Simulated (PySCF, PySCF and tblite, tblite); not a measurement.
# C3H7Cl: conformers and averaged spectra, part 3 of 4

PySCF and tblite. Atoms count from 0. The steps go on from the part before.

## 16. Single-point energy, conformer 1: PBE0/def2-TZVP in chloroform

Job settings and geometry (Å):

```
{"job": {"xc": "PBE0", "basis": "def2-TZVP", "solvent": "chloroform", "kind": "sp"}, "charge": 0, "multiplicity": 1}
C      1.247041     0.322459     0.193425
C      0.102856    -0.451986    -0.438152
C     -1.273322     0.037654    -0.037798
Cl    -1.574726    -0.154746     1.720290
H      1.197934     0.262422     1.290667
H      2.220926    -0.075678    -0.126988
H      1.210518     1.387631    -0.086030
H      0.182602    -1.522969    -0.188915
H      0.159578    -0.385204    -1.539136
H     -2.065197    -0.523727    -0.551808
H     -1.402784     1.106818    -0.261520
```

Standard output:

```text
coarse grid: 9224 points
cycle   1  E = -578.4797507151  dE =  1.336e-01  |g| = 3.089e-01  |ddm| = 2.182e+00
cycle   2  E = -578.4795403199  dE =  2.104e-04  |g| = 3.229e-01  |ddm| = 5.429e-01
cycle   3  E = -578.5051351685  dE = -2.559e-02  |g| = 2.815e-02  |ddm| = 2.519e-01
cycle   4  E = -578.5052915591  dE = -1.564e-04  |g| = 1.261e-02  |ddm| = 3.421e-02
cycle   5  E = -578.5053249689  dE = -3.341e-05  |g| = 2.167e-03  |ddm| = 1.137e-02
cycle   6  E = -578.5053257093  dE = -7.405e-07  |g| = 1.098e-03  |ddm| = 2.089e-03
final grid: 82976 points
cycle   7  E = -578.4981073488  dE = -4.231e-05  |g| = 7.512e-03  |ddm| = 3.973e-02
cycle   8  E = -578.4981005917  dE =  6.757e-06  |g| = 8.958e-03  |ddm| = 1.104e-02
cycle   9  E = -578.4981207789  dE = -2.019e-05  |g| = 8.558e-04  |ddm| = 6.328e-03
cycle  10  E = -578.4981209168  dE = -1.378e-07  |g| = 1.790e-04  |ddm| = 7.690e-04
cycle  11  E = -578.4981209235  dE = -6.759e-09  |g| = 6.139e-05  |ddm| = 1.625e-04
cycle  12  E = -578.4981209244  dE = -8.799e-10  |g| = 9.255e-06  |ddm| = 4.727e-05
converged SCF energy = -578.4981209244
```

Run time: 5.2 s. Hardware: 1 thread of Arm Neoverse V2, shared host; peak memory 0.74 GiB.

This run: HOMO -8.33 eV, LUMO 1.02 eV; dipole 2.55 D.

## 17. Shieldings, conformer 2: PBE0/pcSseg-1 in chloroform

Job settings and geometry (Å):

```
{"job": {"xc": "PBE0", "basis": "pcSseg-1", "solvent": "chloroform", "kind": "nmr", "pop": false}, "charge": 0, "multiplicity": 1}
C     -1.268559     0.356040    -0.255260
C     -0.064139    -0.056502     0.577364
C      1.169504    -0.265037    -0.275365
Cl     2.584938    -0.740812     0.710099
H     -1.084989     1.301600    -0.790443
H     -1.521323    -0.408057    -1.007878
H     -2.155238     0.501696     0.379343
H     -0.276206    -0.988206     1.126958
H      0.157802     0.708360     1.339407
H      1.448179     0.654134    -0.811140
H      1.015454    -1.060548    -1.019048
```

Standard output:

```text
coarse grid: 9224 points
cycle   1  E = -578.3600726696  dE =  1.419e-01  |g| = 2.871e-01  |ddm| = 2.686e+00
cycle   2  E = -578.3611777871  dE = -1.105e-03  |g| = 2.954e-01  |ddm| = 5.152e-01
cycle   3  E = -578.3825915915  dE = -2.141e-02  |g| = 2.727e-02  |ddm| = 2.374e-01
cycle   4  E = -578.3827456758  dE = -1.541e-04  |g| = 1.197e-02  |ddm| = 3.578e-02
cycle   5  E = -578.3827757751  dE = -3.010e-05  |g| = 1.899e-03  |ddm| = 1.126e-02
cycle   6  E = -578.3827763735  dE = -5.984e-07  |g| = 1.150e-03  |ddm| = 2.619e-03
final grid: 82976 points
cycle   7  E = -578.4061728501  dE = -2.052e-05  |g| = 7.702e-03  |ddm| = 1.792e-02
cycle   8  E = -578.4061660086  dE =  6.841e-06  |g| = 9.140e-03  |ddm| = 1.298e-02
cycle   9  E = -578.4061875926  dE = -2.158e-05  |g| = 7.711e-04  |ddm| = 7.406e-03
cycle  10  E = -578.4061876957  dE = -1.031e-07  |g| = 1.557e-04  |ddm| = 8.487e-04
cycle  11  E = -578.4061877012  dE = -5.510e-09  |g| = 4.062e-05  |ddm| = 1.365e-04
cycle  12  E = -578.4061877016  dE = -3.806e-10  |g| = 8.895e-06  |ddm| = 3.939e-05
converged SCF energy = -578.4061877016

GIAO shielding tensors (ppm)
atom      isotropic    diamagn.    paramagn.     s11        s22        s33       span
  0 C      171.511     246.765     -75.254    162.261    164.820    187.452     25.191
  1 C      154.098     246.750     -92.652    134.597    153.988    173.709     39.113
  2 C      132.898     246.387    -113.489     99.245    130.958    168.491     69.246
  3 Cl     866.872    1145.739    -278.866    695.889    808.726   1096.001    400.112
  4 H       30.403      29.416       0.987     26.128     28.473     36.607     10.479
  5 H       30.406      29.416       0.990     26.132     28.472     36.613     10.481
  6 H       29.994      28.438       1.556     25.498     27.224     37.261     11.763
  7 H       29.674      29.926      -0.252     24.913     30.055     34.053      9.141
  8 H       29.683      29.931      -0.248     24.909     30.089     34.051      9.142
  9 H       27.921      29.033      -1.112     22.031     28.452     33.281     11.250
 10 H       27.917      29.023      -1.106     22.039     28.435     33.275     11.236
```

Run time: 5.4 s. Hardware: 1 thread of Arm Neoverse V2, shared host; peak memory 0.57 GiB.

In short: HOMO -8.43 eV, LUMO 0.93 eV; dipole 2.69 D.

## 18. Single-point energy, conformer 2: PBE0/def2-TZVP in chloroform

The job, as its differences from that of step 17:

```diff
@@ -1,2 +1,2 @@
-{"job": {"xc": "PBE0", "basis": "pcSseg-1", "solvent": "chloroform", "kind": "nmr", "pop": false}, "charge": 0, "multiplicity": 1}
+{"job": {"xc": "PBE0", "basis": "def2-TZVP", "solvent": "chloroform", "kind": "sp"}, "charge": 0, "multiplicity": 1}
 C     -1.268559     0.356040    -0.255260
```

Standard output:

```text
coarse grid: 9224 points
cycle   1  E = -578.4809624041  dE =  1.311e-01  |g| = 3.012e-01  |ddm| = 2.173e+00
cycle   2  E = -578.4818034799  dE = -8.411e-04  |g| = 3.082e-01  |ddm| = 5.379e-01
cycle   3  E = -578.5049230788  dE = -2.312e-02  |g| = 2.939e-02  |ddm| = 2.341e-01
cycle   4  E = -578.5050912252  dE = -1.681e-04  |g| = 1.462e-02  |ddm| = 4.202e-02
cycle   5  E = -578.5051365941  dE = -4.537e-05  |g| = 1.787e-03  |ddm| = 1.402e-02
cycle   6  E = -578.5051370257  dE = -4.316e-07  |g| = 1.049e-03  |ddm| = 1.859e-03
final grid: 82976 points
cycle   7  E = -578.4982344854  dE = -3.915e-05  |g| = 7.512e-03  |ddm| = 3.755e-02
cycle   8  E = -578.4982282997  dE =  6.186e-06  |g| = 8.809e-03  |ddm| = 1.083e-02
cycle   9  E = -578.4982479148  dE = -1.962e-05  |g| = 9.008e-04  |ddm| = 6.001e-03
cycle  10  E = -578.4982480719  dE = -1.571e-07  |g| = 1.677e-04  |ddm| = 9.137e-04
cycle  11  E = -578.4982480776  dE = -5.689e-09  |g| = 5.870e-05  |ddm| = 1.481e-04
cycle  12  E = -578.4982480784  dE = -7.878e-10  |g| = 1.136e-05  |ddm| = 4.855e-05
converged SCF energy = -578.4982480784
```

It took 5.1 s on 1 thread of Arm Neoverse V2, shared host; peak memory 0.73 GiB.

This run: HOMO -8.38 eV, LUMO 0.84 eV; dipole 2.60 D.

## 19. Averages: properties at PBE0/pcSseg-1 in chloroform

Job settings and geometry (Å):

```
{"job": {"study": "conf", "smiles": "CCCCl", "search": {"seed": 1035, "n_embed": 90, "ff_keep": 14, "window": 4.0, "nmax": 5, "temps": [150, 200, 250, 298.15, 400], "t_ref": 298.15, "order": 0.002, "geom": true}, "level": {"nmr": {"xc": "PBE0", "basis": "pcSseg-1", "solvent": "chloroform"}, "sp": {"xc": "PBE0", "basis": "def2-TZVP", "solvent": "chloroform"}}, "kind": "conf"}, "charge": 0, "multiplicity": 1}
C      1.247041     0.322459     0.193425
C      0.102856    -0.451986    -0.438152
C     -1.273322     0.037654    -0.037798
Cl    -1.574726    -0.154746     1.720290
H      1.197934     0.262422     1.290667
H      2.220926    -0.075678    -0.126988
H      1.210518     1.387631    -0.086030
H      0.182602    -1.522969    -0.188915
H      0.159578    -0.385204    -1.539136
H     -2.065197    -0.523727    -0.551808
H     -1.402784     1.106818    -0.261520
```

Standard output:

```text
conformer  sym    E(xTB)   E(DFT)   G(298.15 K)  weight  dipole/D
    1     C1      0.076    0.000    0.000   0.6779    2.553
    2     Cs      0.000    0.090    0.441   0.3221    2.595

mean shielding (ppm) by class
class atoms           150 K      200 K      250 K   298.15 K      400 K
  0 C  0            172.052    172.041    172.033    172.028    172.022
  1 C  1            155.629    155.597    155.575    155.561    155.543
  2 C  2            131.414    131.446    131.467     131.48    131.498
  3 Cl 3            886.013    885.604    885.337    885.161    884.939
  4 H  4,5,6         30.213     30.214     30.215     30.215     30.216
  5 H  7,8            29.66      29.66     29.661     29.661     29.661
  6 H  9,10           27.73     27.734     27.736     27.738      27.74
```

It took 21 s on 1 thread of Arm Neoverse V2, shared host. This counts the runs that the step sums up.

Against the first level, at 298 K (shieldings, ppm; largest changes first):

| atoms | PBE0/pcSseg-1 | PBE0/pcSseg-1 in chloroform | change |
| --- | --- | --- | --- |
| Cl3 | 869 | 885 | +17 |
| C2 | 132.4 | 131.5 | -0.9 |
| C0 | 171.5 | 172.0 | +0.5 |
| H9, H10 | 27.94 | 27.74 | -0.20 |
| C1 | 155.5 | 155.6 | +0.1 |
| H7, H8 | 29.74 | 29.66 | -0.08 |
| H4, H5, H6 | 30.23 | 30.21 | -0.01 |

Weights: from PBE0/def2-TZVP energies 1: 71 %, 2: 29 %; from PBE0/def2-TZVP in chloroform energies 1: 68 %, 2: 32 % (with a dispersion term where the level has one and the same thermal terms, so they don't follow from the SCF energies alone). Times: 23 s and 21 s.

## 20. Shieldings, conformer 1: PBE0/pcSseg-1 in acetone

Job settings and geometry (Å):

```
{"job": {"xc": "PBE0", "basis": "pcSseg-1", "solvent": "acetone", "kind": "nmr", "pop": false}, "charge": 0, "multiplicity": 1}
C      1.247041     0.322459     0.193425
C      0.102856    -0.451986    -0.438152
C     -1.273322     0.037654    -0.037798
Cl    -1.574726    -0.154746     1.720290
H      1.197934     0.262422     1.290667
H      2.220926    -0.075678    -0.126988
H      1.210518     1.387631    -0.086030
H      0.182602    -1.522969    -0.188915
H      0.159578    -0.385204    -1.539136
H     -2.065197    -0.523727    -0.551808
H     -1.402784     1.106818    -0.261520
```

Standard output:

```text
coarse grid: 9224 points
cycle   1  E = -578.3608412159  dE =  1.426e-01  |g| = 2.924e-01  |ddm| = 2.675e+00
cycle   2  E = -578.3615583216  dE = -7.171e-04  |g| = 3.027e-01  |ddm| = 5.217e-01
cycle   3  E = -578.3841920045  dE = -2.263e-02  |g| = 2.598e-02  |ddm| = 2.431e-01
cycle   4  E = -578.3843319845  dE = -1.400e-04  |g| = 1.058e-02  |ddm| = 3.164e-02
cycle   5  E = -578.3843551342  dE = -2.315e-05  |g| = 2.268e-03  |ddm| = 1.012e-02
cycle   6  E = -578.3843561384  dE = -1.004e-06  |g| = 1.032e-03  |ddm| = 2.529e-03
final grid: 82976 points
cycle   7  E = -578.4074013485  dE = -2.150e-05  |g| = 7.527e-03  |ddm| = 1.745e-02
cycle   8  E = -578.4073950465  dE =  6.302e-06  |g| = 8.898e-03  |ddm| = 1.232e-02
cycle   9  E = -578.4074154135  dE = -2.037e-05  |g| = 6.860e-04  |ddm| = 6.950e-03
cycle  10  E = -578.4074154907  dE = -7.716e-08  |g| = 1.604e-04  |ddm| = 7.182e-04
cycle  11  E = -578.4074154967  dE = -6.022e-09  |g| = 3.678e-05  |ddm| = 1.464e-04
cycle  12  E = -578.4074154970  dE = -3.112e-10  |g| = 8.384e-06  |ddm| = 3.395e-05
converged SCF energy = -578.4074154970

GIAO shielding tensors (ppm)
atom      isotropic    diamagn.    paramagn.     s11        s22        s33       span
  0 C      172.433     247.159     -74.726    158.650    172.569    186.079     27.429
  1 C      156.309     246.263     -89.954    147.666    151.533    169.729     22.063
  2 C      130.410     246.716    -116.306     97.386    133.231    160.613     63.228
  3 Cl     899.416    1146.818    -247.401    732.221    873.511   1092.516    360.295
  4 H       29.878      29.277       0.600     24.715     30.659     34.260      9.544
  5 H       30.158      28.532       1.626     25.625     27.323     37.526     11.901
  6 H       30.553      29.351       1.202     26.579     27.963     37.117     10.539
  7 H       29.741      29.715       0.026     25.289     28.601     35.334     10.045
  8 H       29.494      29.618      -0.124     24.301     27.766     36.414     12.114
  9 H       27.374      28.407      -1.032     21.079     27.044     34.000     12.921
 10 H       27.780      28.933      -1.154     22.234     26.997     34.107     11.873
```

Run time: 5.4 s. Hardware: 1 thread of Arm Neoverse V2, shared host; peak memory 0.57 GiB.

In short: HOMO -8.43 eV, LUMO 1.10 eV; dipole 2.80 D.

## 21. Single-point energy, conformer 1: PBE0/def2-TZVP in acetone

The job, as its differences from that of step 20:

```diff
@@ -1,2 +1,2 @@
-{"job": {"xc": "PBE0", "basis": "pcSseg-1", "solvent": "acetone", "kind": "nmr", "pop": false}, "charge": 0, "multiplicity": 1}
+{"job": {"xc": "PBE0", "basis": "def2-TZVP", "solvent": "acetone", "kind": "sp"}, "charge": 0, "multiplicity": 1}
 C      1.247041     0.322459     0.193425
```

Standard output:

```text
coarse grid: 9224 points
cycle   1  E = -578.4811911168  dE =  1.322e-01  |g| = 3.073e-01  |ddm| = 2.181e+00
cycle   2  E = -578.4812785418  dE = -8.743e-05  |g| = 3.186e-01  |ddm| = 5.299e-01
cycle   3  E = -578.5061579217  dE = -2.488e-02  |g| = 2.755e-02  |ddm| = 2.423e-01
cycle   4  E = -578.5063088267  dE = -1.509e-04  |g| = 1.223e-02  |ddm| = 3.311e-02
cycle   5  E = -578.5063398732  dE = -3.105e-05  |g| = 2.022e-03  |ddm| = 1.119e-02
cycle   6  E = -578.5063405200  dE = -6.468e-07  |g| = 9.650e-04  |ddm| = 1.949e-03
final grid: 82976 points
cycle   7  E = -578.4991189413  dE = -4.276e-05  |g| = 7.334e-03  |ddm| = 3.964e-02
cycle   8  E = -578.4991132241  dE =  5.717e-06  |g| = 8.572e-03  |ddm| = 1.064e-02
cycle   9  E = -578.4991316859  dE = -1.846e-05  |g| = 8.193e-04  |ddm| = 6.013e-03
cycle  10  E = -578.4991318107  dE = -1.248e-07  |g| = 1.715e-04  |ddm| = 7.281e-04
cycle  11  E = -578.4991318168  dE = -6.109e-09  |g| = 5.957e-05  |ddm| = 1.575e-04
cycle  12  E = -578.4991318176  dE = -8.271e-10  |g| = 9.132e-06  |ddm| = 4.469e-05
converged SCF energy = -578.4991318176
```

It took 5.1 s on 1 thread of Arm Neoverse V2, shared host; peak memory 0.76 GiB.

In short: HOMO -8.36 eV, LUMO 1.03 eV; dipole 2.74 D.

## 22. Shieldings, conformer 2: PBE0/pcSseg-1 in acetone

Job settings and geometry (Å):

```
{"job": {"xc": "PBE0", "basis": "pcSseg-1", "solvent": "acetone", "kind": "nmr", "pop": false}, "charge": 0, "multiplicity": 1}
C     -1.268559     0.356040    -0.255260
C     -0.064139    -0.056502     0.577364
C      1.169504    -0.265037    -0.275365
Cl     2.584938    -0.740812     0.710099
H     -1.084989     1.301600    -0.790443
H     -1.521323    -0.408057    -1.007878
H     -2.155238     0.501696     0.379343
H     -0.276206    -0.988206     1.126958
H      0.157802     0.708360     1.339407
H      1.448179     0.654134    -0.811140
H      1.015454    -1.060548    -1.019048
```

Standard output:

```text
coarse grid: 9224 points
cycle   1  E = -578.3613607777  dE =  1.407e-01  |g| = 2.861e-01  |ddm| = 2.686e+00
cycle   2  E = -578.3625316714  dE = -1.171e-03  |g| = 2.931e-01  |ddm| = 5.076e-01
cycle   3  E = -578.3836131994  dE = -2.108e-02  |g| = 2.658e-02  |ddm| = 2.330e-01
cycle   4  E = -578.3837595765  dE = -1.464e-04  |g| = 1.168e-02  |ddm| = 3.490e-02
cycle   5  E = -578.3837880292  dE = -2.845e-05  |g| = 1.761e-03  |ddm| = 1.108e-02
cycle   6  E = -578.3837885374  dE = -5.082e-07  |g| = 1.056e-03  |ddm| = 2.329e-03
final grid: 82976 points
cycle   7  E = -578.4071808322  dE = -2.085e-05  |g| = 7.577e-03  |ddm| = 1.788e-02
cycle   8  E = -578.4071747981  dE =  6.034e-06  |g| = 8.859e-03  |ddm| = 1.261e-02
cycle   9  E = -578.4071950753  dE = -2.028e-05  |g| = 7.430e-04  |ddm| = 7.082e-03
cycle  10  E = -578.4071951691  dE = -9.376e-08  |g| = 1.488e-04  |ddm| = 8.029e-04
cycle  11  E = -578.4071951741  dE = -4.999e-09  |g| = 3.974e-05  |ddm| = 1.321e-04
cycle  12  E = -578.4071951745  dE = -3.681e-10  |g| = 8.848e-06  |ddm| = 3.780e-05
converged SCF energy = -578.4071951745

GIAO shielding tensors (ppm)
atom      isotropic    diamagn.    paramagn.     s11        s22        s33       span
  0 C      171.743     246.751     -75.008    162.464    165.086    187.678     25.214
  1 C      154.079     246.746     -92.667    134.363    153.983    173.890     39.526
  2 C      132.667     246.497    -113.830     98.544    130.555    168.903     70.359
  3 Cl     872.002    1145.837    -273.835    703.122    815.001   1097.882    394.760
  4 H       30.372      29.382       0.990     26.072     28.444     36.600     10.528
  5 H       30.375      29.382       0.993     26.075     28.442     36.606     10.531
  6 H       29.996      28.424       1.572     25.490     27.223     37.275     11.785
  7 H       29.673      29.925      -0.252     24.912     30.064     34.042      9.130
  8 H       29.683      29.930      -0.248     24.909     30.099     34.040      9.131
  9 H       27.846      28.979      -1.133     21.942     28.363     33.234     11.292
 10 H       27.841      28.968      -1.127     21.950     28.346     33.228     11.278
```

It took 5.2 s on 1 thread of Arm Neoverse V2, shared host; peak memory 0.57 GiB.

Key values: HOMO -8.47 eV, LUMO 0.95 eV; dipole 2.82 D.

## 23. Single-point energy, conformer 2: PBE0/def2-TZVP in acetone

The job, as its differences from that of step 22:

```diff
@@ -1,2 +1,2 @@
-{"job": {"xc": "PBE0", "basis": "pcSseg-1", "solvent": "acetone", "kind": "nmr", "pop": false}, "charge": 0, "multiplicity": 1}
+{"job": {"xc": "PBE0", "basis": "def2-TZVP", "solvent": "acetone", "kind": "sp"}, "charge": 0, "multiplicity": 1}
 C     -1.268559     0.356040    -0.255260
```

Standard output:

```text
coarse grid: 9224 points
cycle   1  E = -578.4822797282  dE =  1.298e-01  |g| = 3.001e-01  |ddm| = 2.173e+00
cycle   2  E = -578.4831813295  dE = -9.016e-04  |g| = 3.059e-01  |ddm| = 5.224e-01
cycle   3  E = -578.5059585593  dE = -2.278e-02  |g| = 2.865e-02  |ddm| = 2.273e-01
cycle   4  E = -578.5061186401  dE = -1.601e-04  |g| = 1.421e-02  |ddm| = 4.051e-02
cycle   5  E = -578.5061610885  dE = -4.245e-05  |g| = 1.678e-03  |ddm| = 1.369e-02
cycle   6  E = -578.5061614823  dE = -3.938e-07  |g| = 9.252e-04  |ddm| = 1.806e-03
final grid: 82976 points
cycle   7  E = -578.4992540888  dE = -3.953e-05  |g| = 7.360e-03  |ddm| = 3.744e-02
cycle   8  E = -578.4992488300  dE =  5.259e-06  |g| = 8.470e-03  |ddm| = 1.053e-02
cycle   9  E = -578.4992669363  dE = -1.811e-05  |g| = 8.581e-04  |ddm| = 5.758e-03
cycle  10  E = -578.4992670767  dE = -1.404e-07  |g| = 1.615e-04  |ddm| = 8.515e-04
cycle  11  E = -578.4992670819  dE = -5.217e-09  |g| = 5.625e-05  |ddm| = 1.453e-04
cycle  12  E = -578.4992670826  dE = -7.230e-10  |g| = 1.116e-05  |ddm| = 4.591e-05
converged SCF energy = -578.4992670826
```

Wall time 4.8 s (1 thread of Arm Neoverse V2, shared host); peak memory 0.73 GiB.

Key values: HOMO -8.41 eV, LUMO 0.87 eV; dipole 2.74 D.

[end of part 3 of 4]
